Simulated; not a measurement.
The input, for the program:

```yaml
crystal:
  periodic: [false, false, false]
  atoms:
    - {symbol: Si, position_ang: [0.000000, 0.027539, 0.529220]}
    - {symbol: B, position_ang: [0.000000, -0.118792, -1.440446]}
    - {symbol: H, position_ang: [0.000001, 1.397313, 1.121551]}
    - {symbol: H, position_ang: [1.209503, -0.689964, 1.021921]}
    - {symbol: H, position_ang: [-1.209503, -0.689963, 1.021921]}
    - {symbol: H, position_ang: [0.000000, 0.489404, -2.461723]}
basis:
  gaussian: {orbitals: cc-pVTZ-DK}
total_charge: 1
magnetization: {spin_polarized: false, initial_magnetization: 2}
correlation: {active_space: {ras: {orbitals: [4, 2, 108], electrons: 10, max_holes: 2, max_particles: 2}, fixed_orbitals: true}}
output: {forces: true}
```

```sh
$ dft run in.yaml --threads 1 --pin off --events-out ev --progress --plain --max-ram 2393MiB
```

Output:

```
679 factors; integrals over basis functions are off by at most 1.4e-3 eV
mean field evaluation 1: about -8599.0460 eV, gradient 1.2e1 eV
mean field evaluation 2: about -8599.0523 eV, gradient 1.2e1 eV
mean field evaluation 4: about -8600.8331 eV, gradient 2.2e0 eV
mean field evaluation 8: about -8600.9527 eV, gradient 8.9e-2 eV
mean field evaluation 16: about -8600.0727 eV, gradient 6.6e-1 eV
mean field evaluation 32: about -8599.5184 eV, gradient 2.0e-6 eV
mean field evaluation 64: about -8600.6157 eV, gradient 2.6e0 eV
mean field evaluation 96: about -8600.9176 eV, gradient 9.5e-1 eV
mean field -8600.95285019 eV, -316.0791873092 hartree, gradient 1.8e-6 eV, S^2 2.000000; 12 other end points of the search recorded, 0 dependent functions left out
reference -8600.95285019 eV, -316.0791873092 hartree; 12, 10 occupied and 108, 110 virtual orbitals, 679 factors
Error: with the densities for the forces the run needs 12.90 GiB of the host's memory, and 2.33 GiB are given
refused for memory
```

The run gave no result to rely on (out of memory).

Ran on 1 thread of Intel Xeon 6975P-C, shared host: 4.3 s wall, 0.19 GiB peak host memory.
